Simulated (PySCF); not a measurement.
Gas-phase reaction: 2 C4H8 (1-butene) → C4H6 (butadiene) + C4H10 (n-butane)

Computed with PySCF and rigid-rotor harmonic-oscillator thermochemistry at 1 bar. The comparison is the NASA 1993 polynomial table, which mixes measured and estimated data. † marks an energy on the PBE0/def2-TZVP geometry and frequencies. All species are closed-shell singlets.

BLYP/def2-TZVP† gives ΔH°(298 K) = -24.8 kJ.

Task: What does PBE/def2-TZVP† give, and where does the table lie?

Result: PBE/def2-TZVP†: -21.1 kJ. Table: -14.7 kJ.
